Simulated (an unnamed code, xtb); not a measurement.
**A geometry optimisation of C2H4FN with r2SCAN-D4/def2-SVP**

The starting geometry of this gas-phase singlet has its atoms placed at random.

```xyz
8

C     0.3843    1.0829    0.8585
C     0.3712   -1.0320    1.3158
F    -1.3035    0.5874    1.0189
N     1.2320   -1.5118   -0.4514
H    -0.5000   -0.2525    1.3346
H     1.5936    0.9489    0.6059
H    -0.2985    0.8292   -0.0701
H    -0.5935    1.6907    0.8132
```

**Question.** One run relaxed it with r2SCAN-D4/def2-SVP. What is a likely outcome?

**Answer.** It falls apart into CH3F + CHN. Distances that change by over a tenth: C1–H6 (1.24 → 1.10 Å). Contacts that close: C1–F3 (1.77 → 1.39 Å), C2–N4 (2.02 → 1.16 Å).

The energy falls by 17.82 eV over 34 steps:

| step | E − E(last) (eV) |
| --- | --- |
| 1 | 17.823 |
| 5 | 3.955 |
| 8 | 2.307 |
| 12 | 0.145 |
| 16 | 0.012 |
| 19 | 0.005 |
| 23 | 0.002 |
| 27 | 0.001 |
| 30 | 0.001 |
| 34 | 0.000 |

Final geometry (Å):

```xyz
8

C    -0.1366    1.6951    0.5774
C     0.5662   -1.9532    0.8215
F    -0.9825    0.6615    0.9542
N     1.3108   -2.8346    0.7113
H    -0.1228   -1.1177    0.9215
H     0.8868    1.3040    0.4602
H    -0.4858    2.1160   -0.3778
H    -0.1506    2.4718    1.3571
```

From the same start GFN2-xTB ends elsewhere, in pieces: C2H3N + FH.

From so rough a start the end depends on the optimiser's path, so another program may land elsewhere. The end wasn't checked by frequencies. Run with the unnamed code, 58 s on 2 threads of Intel(R) Xeon(R) Platinum 8259CL CPU @ 2.50GHz (Skylake/Cascade Lake), with other jobs on the host.
